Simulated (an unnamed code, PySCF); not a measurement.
System: C3H7O, charge 1, multiplicity 1. It need not be the lowest isomer of its formula. 
Coordinates optimised at B3LYP-D3(BJ)/def2-TZVP (unnamed code):
```xyz
11

O     -0.1277    -0.1231     1.3242
C     -0.0056    -0.0130     0.0592
C      0.0768     1.3013    -0.5922
C      0.0513    -1.2702    -0.6903
H     -0.2572     2.1201     0.0440
H      0.2834    -2.1171    -0.0493
H     -0.4715     1.2943    -1.5359
H      1.1316     1.4642    -0.8551
H      0.7423    -1.1891    -1.5306
H     -0.9464    -1.4230    -1.1283
H     -0.1955     0.7269     1.8013
```
Charge +1, spin multiplicity 1.

Total electronic energies in hartree. Cores are frozen in the correlated levels unless marked. Spin-orbit coupling is left out. No relativistic terms. CBS(X,Y): correlation extrapolated as X^-3; Hartree-Fock from the larger set. The bracket is a focal-point correction in the basis named.

| level | program | energy (Eh) |
|---|---|---|
| PBE/def2-TZVPD | unnamed code | -193.31154 |
| PBE/def2-TZVPD | PySCF | -193.31168 |
| r2SCAN-D3(BJ)/def2-TZVPD | unnamed code + dftd3 | -193.44660 |
| PBE0/6-31G* | unnamed code | -193.24978 |
| PBE0-D4/def2-TZVP | unnamed code + dftd4 | -193.33250 |
| HSE06/def2-TZVPD | unnamed code | -193.31881 |
| CAM-B3LYP/def2-TZVPD | unnamed code | -193.46027 |
| CCSD(T)/cc-pVDZ | unnamed code | -192.96162 |
| RI-MP2/CBS(cc-pVTZ,cc-pVQZ)+[CCSD(T)-MP2]/cc-pVTZ | unnamed code | -193.2576 |

Totals of different functionals don't rank their quality; only differences between species are comparable.
